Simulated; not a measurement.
For CdCl₂ (R-3m, No. 166), PBE (PAW) gives:

| Property | Result |
|---|---|
| lattice constant a | 3.907 Å |
| lattice parameter c | 20.071 Å |

### Question
What does HSE06 (plane waves, PAW) give for the same quantities?

### Answer

- lattice constant a: 3.883 Å (drops by 0.6 %)
- lattice parameter c: 19.688 Å (falls by 1.9 %)

CdCl₂ is built of layers held together by dispersion forces, which neither run corrects for, so both values of c are far too long. With the layers so weakly bound, c is also only rough: a stress of 0.02 GPa (PBE) and 0.03 GPa (HSE06) was left along it.

Changes are worked out from the printed values.

Unless a cell is named, each level is at its own relaxed cell (PBE 29.49, HSE06 28.57 Å³/atom).

The program's density-functional and Hartree–Fock values are scalar-relativistic unless marked +SOC, with PAW data made under PBE.
